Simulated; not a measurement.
**One shape, several levels: doublet SiH3**

Wanted: a comparison of 6 runs (U-revPBE/6-31G, UPBE0/6-31G, UBCCD(T)/3-21G, UCCSDT/6-31G, UCCSDTQ/3-21G, FCI/3-21G) of doublet SiH3. 

Program for the calculation: unnamed code.

2 further runs of the same task are left out: 2 set aside as unsound or not needed.

**1. The structure to begin with**

The species is SiH3 (4 atoms), meant as a doublet with charge 0. SMILES of the parent species: `[SiH3-]`. Geometry: relaxed at PBE0-D4/def2-TZVPD. That shape belongs to the parent species and isn't relaxed for this state.

Bond lengths: Si1–H2 1.546 Å, Si1–H3 1.546 Å, Si1–H4 1.546 Å. Angles: H2–Si1–H3 94.1°, H2–Si1–H4 94.1°, H3–Si1–H4 94.1°.

**2. The energy at U-revPBE/6-31G (run 1)**

input.yaml reads:

```yaml
crystal:
  periodic: [false, false, false]
  atoms:
    - {symbol: Si, position_ang: [0.539700, -0.050700, -0.300900]}
    - {symbol: H, position_ang: [0.426600, 0.622300, 1.085900]}
    - {symbol: H, position_ang: [-0.298500, -1.283700, 0.106800]}
    - {symbol: H, position_ang: [-0.667800, 0.712200, -0.891800]}
basis:
  gaussian:
    orbitals: 6-31G
magnetization:
  spin_polarized: true
  initial_magnetization: 1
hamiltonian:
  xc: {name: revPBE}
accuracy: high
```

The run is started by

```
dft run input.yaml --threads 1 --pin off --max-ram 2610MiB --events-out events.jsonl --progress --plain --runs-dir runs
```

Log:

```text
Warning: RAYON_NUM_THREADS=1 ignored (pool sized by the plan → 1); use --threads N
Functional definition: revPBE
  name "revPBE"
  parameter kappa = 1.245
  parameter beta = 0.06672455060314922
  exchange = pbe_x(kappa = kappa, mu = beta*pi^2/3)
  correlation = pbe_c(beta = beta)
414 factors; integrals over basis functions are off by at most 3.8e-9 eV
mean field evaluation 1: about -7921.1338 eV, gradient 6.1e0 eV
mean field evaluation 2: about -7921.3106 eV, gradient 4.3e0 eV
mean field evaluation 4: about -7921.5052 eV, gradient 9.3e-2 eV
mean field evaluation 8: about -7921.5008 eV, gradient 7.3e-4 eV
mean field evaluation 16: about -7921.5008 eV, gradient 2.9e-8 eV
mean field -7921.50083713 eV, -291.1097863784 hartree, gradient 2.9e-8 eV, S^2 0.751752; 0 other end points of the search recorded, 0 dependent functions left out
reference -7921.50084074 eV, -291.1097865111 hartree; 9, 8 occupied and 10, 11 virtual orbitals, 414 factors
Total energy: -7921.50084074 eV, -291.1097865111 hartree
```

Wall time 0.81 s (1 thread of Intel Xeon Platinum 8488C (Sapphire Rapids), shared host); peak memory 0.12 GiB.

**3. The energy at UPBE0/6-31G (run 2)**

in.yaml reads:

```yaml
crystal:
  periodic: [false, false, false]
  atoms:
    - {symbol: Si, position_ang: [0.539700, -0.050700, -0.300900]}
    - {symbol: H, position_ang: [0.426600, 0.622300, 1.085900]}
    - {symbol: H, position_ang: [-0.298500, -1.283700, 0.106800]}
    - {symbol: H, position_ang: [-0.667800, 0.712200, -0.891800]}
basis:
  gaussian:
    orbitals: 6-31G
magnetization:
  spin_polarized: true
  initial_magnetization: 1
hamiltonian:
  xc: {name: PBE0}
accuracy: high
```

The run is started by

```
dft run in.yaml --threads 1 --pin off --max-ram 2610MiB --events-out events.jsonl --progress --plain --runs-dir runs
```

Log:

```text
Warning: RAYON_NUM_THREADS=1 ignored (pool sized by the plan → 1); use --threads N
Functional definition: PBE0
  name "PBE0"
  parameter a = 0.25
  parameter kappa = 0.804
[... 1 set-up line as earlier in the session ...]
  exchange = (1 - a)*pbe_x(kappa = kappa, mu = beta*pi^2/3) + a*exact_x
[... 1 set-up line as earlier in the session ...]
414 factors; integrals over basis functions are off by at most 3.8e-9 eV
mean field evaluation 1: about -7919.2814 eV, gradient 3.8e0 eV
mean field evaluation 2: about -7919.4106 eV, gradient 1.6e0 eV
mean field evaluation 4: about -7919.4351 eV, gradient 4.9e-1 eV
mean field evaluation 8: about -7919.4958 eV, gradient 4.5e-2 eV
mean field evaluation 16: about -7919.4958 eV, gradient 1.3e-6 eV
mean field -7919.49584461 eV, -291.0361042622 hartree, gradient 2.3e-8 eV, S^2 0.751398; 0 other end points of the search recorded, 0 dependent functions left out
reference -7919.49584678 eV, -291.0361043419 hartree; 9, 8 occupied and 10, 11 virtual orbitals, 414 factors
Total energy: -7919.49584678 eV, -291.0361043419 hartree
```

Run time: 1.2 s. Hardware: 1 thread of Intel Xeon Platinum 8488C (Sapphire Rapids), shared host; peak memory 0.13 GiB.

Runs 3 to 5 aren't shown in full; the table further down has their settings and results.

**4. The energy at FCI/3-21G (run 6)**

molecule.yaml reads:

```yaml
crystal:
  periodic: [false, false, false]
  atoms:
    - {symbol: Si, position_ang: [0.539700, -0.050700, -0.300900]}
    - {symbol: H, position_ang: [0.426600, 0.622300, 1.085900]}
    - {symbol: H, position_ang: [-0.298500, -1.283700, 0.106800]}
    - {symbol: H, position_ang: [-0.667800, 0.712200, -0.891800]}
basis:
  gaussian: {orbitals: 3-21G.json}
magnetization: {spin_polarized: true, initial_magnetization: 1}
correlation: {method: fci, frozen_orbitals: {H: 0, Si: 5}}
accuracy: high
```

The basis set 3-21G is read from a file made from the Basis Set Exchange's data (not shown).

The run is started by

```
dft run molecule.yaml --threads 1 --pin off --max-ram 2610MiB --events-out events.jsonl --progress --plain --runs-dir runs
```

Log:

```text
Warning: RAYON_NUM_THREADS=1 ignored (pool sized by the plan → 1); use --threads N
Functional definition: HF
  name "HF"
  exchange = exact_x
  correlation = 0
377 factors; integrals over basis functions are off by at most 4.0e-9 eV
mean field evaluation 1: about -7865.2943 eV, gradient 5.1e0 eV
mean field evaluation 2: about -7865.2951 eV, gradient 5.1e0 eV
mean field evaluation 4: about -7865.6112 eV, gradient 5.0e-1 eV
mean field evaluation 8: about -7865.6213 eV, gradient 7.7e-3 eV
mean field -7865.62125198 eV, -289.0562495006 hartree, gradient 8.2e-8 eV, S^2 0.753604; 0 other end points of the search recorded, 0 dependent functions left out
mean field evaluation 16: about -7865.6048 eV, gradient 1.5e-1 eV
5 core orbitals not correlated: weight in the atoms' cores, before any rotation towards them, 1.000 or more for the frozen orbitals, at most 0.000 for the correlated occupied ones
reference -7865.60483979 eV, -289.0556463638 hartree; 4, 3 occupied and 10, 11 virtual orbitals, 377 factors
state -7867.66178912 eV, -289.1312378573 hartree
Total energy: -7867.66178912 eV, -289.1312378573 hartree
```

Wall time 1.3 s (1 thread of Intel Xeon Platinum 8488C (Sapphire Rapids), shared host); peak memory 0.12 GiB.

**5. Overview of the runs**

```
run           level  frozen core orbitals  energy (Eh)   ⟨S²⟩  wall time
  1  U-revPBE/6-31G                     –  -291.109787  0.752     0.81 s
  2     UPBE0/6-31G                     –  -291.036104  0.751      1.2 s
  3  UBCCD(T)/3-21G                     5  -289.130839  0.754     0.24 s
  4    UCCSDT/6-31G                     5  -290.617400  0.754     0.54 s
  5   UCCSDTQ/3-21G                     5  -289.131242  0.754      7.2 s
  6       FCI/3-21G                     5  -289.131238      –      1.3 s
```

**6. Outcome**

| quantity | value |
| --- | --- |
| run 6: total energy | -289.13124 Eh |
| run 6: correlation energy (5 core orbitals frozen) | -75.6 mEh |

Against full CI in this basis: UBCCD(T) +0.4 mEh; UCCSDTQ -0.0 mEh. Totals of different functionals can't be ranked against each other. All runs together took 11 s, the longest 7.2 s.
